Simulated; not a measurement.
The input, for the program:

```yaml
crystal:
  periodic: [false, false, false]
  atoms:
    - {symbol: P, position_ang: [-0.015433, -0.009008, -1.574960]}
    - {symbol: N, position_ang: [-0.016266, -0.025151, 0.004087]}
    - {symbol: Si, position_ang: [0.031698, 0.034159, 1.570873]}
basis:
  gaussian: {orbitals: cc-pVDZ}
magnetization: {spin_polarized: true, initial_magnetization: 2}
hamiltonian: {xc: hf}
output: {orbitals: {seedname: orbitals}}
```

```sh
$ dft run in.yaml --threads 1 --pin off --events-out ev --progress --plain --max-ram 2393MiB
```

Question: Roughly how long does this take on 1 thread of Arm Neoverse V1, shared host, and how much host memory?

Answer: 1.6 s wall and 0.09 GiB.

```
513 factors; integrals over basis functions are off by at most 8.9e-4 eV
mean field evaluation 1: about -18612.4541 eV, gradient 2.1e1 eV
mean field evaluation 2: about -18612.4609 eV, gradient 2.1e1 eV
mean field evaluation 4: about -18614.8399 eV, gradient 2.9e0 eV
mean field evaluation 8: about -18615.0741 eV, gradient 2.9e-1 eV
mean field evaluation 16: about -18614.4961 eV, gradient 2.8e0 eV
mean field evaluation 32: about -18610.6427 eV, gradient 2.0e1 eV
mean field evaluation 64: about -18611.6171 eV, gradient 8.2e-1 eV
mean field -18615.07988986 eV, -684.0915681981 hartree, gradient 4.8e-5 eV, S^2 2.151477; 4 other end points of the search recorded, 0 dependent functions left out
reference -18615.07988986 eV, -684.0915681981 hartree; 19, 17 occupied and 31, 33 virtual orbitals, 513 factors
Total energy: -18615.07988986 eV, -684.0915681981 hartree
```
